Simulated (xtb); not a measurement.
xtb input (GFN2-xTB):

```bash
xtb mol.xyz --gfn 2 --sp --chrg 0 --uhf 0
```
mol.xyz:
```
9

C      0.00214948     0.86797098     0.00149051
C      0.75058129    -0.43583539    -0.00746307
C     -0.75273077    -0.43213559     0.00597256
H      0.01171755     1.45362880     0.91078734
H     -0.00451006     1.45678848    -0.90578946
H      1.25028356    -0.72912596    -0.92080071
H      1.26651116    -0.73228564     0.89577609
H     -1.25388730    -0.72608269     0.91830178
H     -1.27011491    -0.72292301    -0.89827503
```

End of the output:

```
         :::::::::::::::::::::::::::::::::::::::::::::::::::::
         ::                     SUMMARY                     ::
         :::::::::::::::::::::::::::::::::::::::::::::::::::::
         :: total energy              -9.448071231446 Eh    ::
         :: gradient norm              0.010568907540 Eh/a0 ::
         :: HOMO-LUMO gap             10.042417213237 eV    ::
         ::.................................................::
         :: SCC energy                -9.603514723498 Eh    ::
         :: -> isotropic ES            0.001695425648 Eh    ::
         :: -> anisotropic ES          0.002862354108 Eh    ::
         :: -> anisotropic XC          0.007342585210 Eh    ::
         :: -> dispersion             -0.003001036572 Eh    ::
         :: repulsion energy           0.155443492052 Eh    ::
         :: add. restraining           0.000000000000 Eh    ::
         :: total charge               0.000000000000 e     ::
         :::::::::::::::::::::::::::::::::::::::::::::::::::::

           -------------------------------------------------
          |                Property Printout                |
           -------------------------------------------------

    * Orbital Energies and Occupations

         #    Occupation            Energy/Eh            Energy/eV
      -------------------------------------------------------------
         1        2.0000           -0.6357388             -17.2993
         2        2.0000           -0.5612626             -15.2727
         3        2.0000           -0.5612626             -15.2727
         4        2.0000           -0.5239247             -14.2567
         5        2.0000           -0.4985773             -13.5670
         6        2.0000           -0.4456623             -12.1271
         7        2.0000           -0.4456623             -12.1271
         8        2.0000           -0.4192084             -11.4072
         9        2.0000           -0.4192084             -11.4072 (HOMO)
        10                         -0.0501563              -1.3648 (LUMO)
        11                          0.1177771               3.2049
        12                          0.1244846               3.3874
        13                          0.1244846               3.3874
        14                          0.1792965               4.8789
        15                          0.2925219               7.9599
        16                          0.2925219               7.9599
        17                          0.3503774               9.5343
Note: The following floating-point exceptions are signalling: IEEE_DENORMAL
normal termination of xtb
        18                          0.3503774               9.5343
      -------------------------------------------------------------
                  HL-Gap            0.3690520 Eh           10.0424 eV
             Fermi-level           -0.2346823 Eh           -6.3860 eV

     #   Z          covCN         q      C6AA      α(0)
     1   6 C        3.804    -0.062    21.695     6.631
     2   6 C        3.804    -0.062    21.695     6.631
     3   6 C        3.804    -0.062    21.695     6.631
     4   1 H        0.925     0.031     2.570     2.507
     5   1 H        0.925     0.031     2.570     2.507
     6   1 H        0.925     0.031     2.570     2.507
     7   1 H        0.925     0.031     2.570     2.507
     8   1 H        0.925     0.031     2.570     2.507
     9   1 H        0.925     0.031     2.570     2.507

 Mol. C6AA /au·bohr⁶  :        554.833113
 Mol. C8AA /au·bohr⁸  :      11759.049393
 Mol. α(0) /au        :         34.933276

Wiberg/Mayer (AO) data.
largest (>0.10) Wiberg bond orders for each atom

 ---------------------------------------------------------------------------
     #   Z sym  total        # sym  WBO       # sym  WBO       # sym  WBO
 ---------------------------------------------------------------------------
     1   6 C    3.946 --     3 C    0.988     2 C    0.988     5 H    0.983
                             4 H    0.983
     2   6 C    3.946 --     3 C    0.988     1 C    0.988     7 H    0.983
                             6 H    0.983
     3   6 C    3.946 --     2 C    0.988     1 C    0.988     8 H    0.983
                             9 H    0.983
     4   1 H    0.999 --     1 C    0.983
     5   1 H    0.999 --     1 C    0.983
     6   1 H    0.999 --     2 C    0.983
     7   1 H    0.999 --     2 C    0.983
     8   1 H    0.999 --     3 C    0.983
     9   1 H    0.999 --     3 C    0.983
 ---------------------------------------------------------------------------

Topologies differ in total number of bonds
Writing topology from bond orders to xtbtopo.mol

molecular dipole:
                 x           y           z       tot (Debye)
 q only:       -0.000       0.000      -0.000
   full:        0.000       0.000      -0.000       0.000
molecular quadrupole (traceless):
                xx          xy          yy          xz          yz          zz
 q only:       -0.048      -0.000      -0.048       0.001      -0.000       0.095
  q+dip:       -0.989      -0.000      -0.989       0.027      -0.005       1.978
   full:       -0.689      -0.000      -0.689       0.018      -0.004       1.378

           -------------------------------------------------
          | TOTAL ENERGY               -9.448071231446 Eh   |
          | GRADIENT NORM               0.010568907540 Eh/α |
          | HOMO-LUMO GAP              10.042417213237 eV   |
           -------------------------------------------------

------------------------------------------------------------------------
------------------------------------------------------------------------
 total:
 SCF:
```
